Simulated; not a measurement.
Input file:

```yaml
crystal:
  periodic: [false, false, false]
  atoms:
    - {symbol: Al, position_ang: [0.000000, 0.000000, 1.602200]}
    - {symbol: O, position_ang: [0.000000, 0.000000, -0.213200]}
    - {symbol: C, position_ang: [0.000000, 0.000000, -1.389000]}
basis:
  gaussian: {orbitals: cc-pVDZ}
magnetization: {spin_polarized: false, initial_magnetization: 5}
correlation: {method: ccsd_t, electrons: outside_noble_gas}
output: {forces: true}
```

```sh
$ dft run in.yaml --threads 1 --pin off --events-out ev --progress --plain --max-ram 2393MiB
```

Roughly how long does this take on 1 thread of Arm Neoverse V2, shared host, and how much host memory?

6.5 s wall and 0.15 GiB.

```
444 factors; integrals over basis functions are off by at most 1.3e-3 eV
mean field evaluation 1: about -9640.3320 eV, gradient 2.0e1 eV
mean field evaluation 2: about -9640.3386 eV, gradient 2.0e1 eV
mean field evaluation 4: about -9642.8549 eV, gradient 4.8e0 eV
mean field evaluation 8: about -9642.9882 eV, gradient 9.8e-2 eV
mean field evaluation 16: about -9642.8478 eV, gradient 4.8e0 eV
mean field evaluation 32: about -9642.9876 eV, gradient 3.2e-6 eV
mean field evaluation 64: about -9641.7655 eV, gradient 1.1e1 eV
mean field evaluation 96: about -9642.9790 eV, gradient 1.3e0 eV
mean field evaluation 128: about -9639.0209 eV, gradient 2.3e-1 eV
mean field evaluation 160: about -9637.7421 eV, gradient 1.2e1 eV
...
mean field -9642.98763940 eV, -354.3732594962 hartree, gradient 1.3e-6 eV, S^2 8.750000; 7 other end points of the search recorded, 0 dependent functions left out
...
determinant -9642.98763940 eV, -354.3732594962 hartree, with singles and doubles -9650.52057854 eV, -354.6500899037 hartree
determinant -9640.28943058 eV, -354.2741021511 hartree, with singles and doubles -9648.34981201 eV, -354.5703157048 hartree
determinant -9639.66088663 eV, -354.2510035867 hartree, with singles and doubles -9646.85275152 eV, -354.5152997468 hartree
7 core orbitals not correlated: weight in the atoms' cores, before any rotation towards them, 1.000 or more for the frozen orbitals, at most 0.000 for the correlated occupied ones
reference -9642.98763940 eV, -354.3732594962 hartree; 9, 4 occupied and 30, 35 virtual orbitals, 444 factors
second order -6.91984941 eV of doubles, -0.10711268 eV of singles
...
cycle   3  -7.54302098 eV  change    3.6e-5 eV  update   2.2e-3
cycle   4  -7.54382605 eV  change   -8.1e-4 eV  update   1.4e-3
cycle   5  -7.54637994 eV  change   -2.6e-3 eV  update   6.6e-4
cycle   6  -7.54729986 eV  change   -9.2e-4 eV  update   2.0e-4
cycle   7  -7.54736825 eV  change   -6.8e-5 eV  update   6.6e-5
cycle   8  -7.54736658 eV  change    1.7e-6 eV  update   3.0e-5
cycle   9  -7.54734698 eV  change    2.0e-5 eV  update   1.2e-5
cycle  10  -7.54735149 eV  change   -4.5e-6 eV  update   4.6e-6
cycle  11  -7.54735110 eV  change    3.9e-7 eV  update   2.1e-6
cycle  12  -7.54735137 eV  change   -2.7e-7 eV  update   9.9e-7
perturbative correction -0.21676500 eV, -0.0079659670 hartree
the calculation of the forces begins
Total energy: -9650.75175578 eV, -354.6585855103 hartree
Atom 0 at     0.000000     0.000000     1.602200 Å, force     0.000000    -0.000000    -0.362296 eV/Å
Atom 1 at     0.000000     0.000000    -0.213200 Å, force    -0.000000     0.000000     9.802811 eV/Å
Atom 2 at     0.000000     0.000000    -1.389000 Å, force    -0.000000    -0.000000    -9.440515 eV/Å
Dipole moment:    -0.000000    -0.000000     0.044817 e Å
```

Forces (eV/Å):
```
Al   0.000  0.000 -0.362
O    0.000  0.000  9.803
C    0.000  0.000 -9.441
```

The T1 diagnostic is 0.069.

For the same geometry and basis UCCSDT(Q) lies 59.5 meV lower.
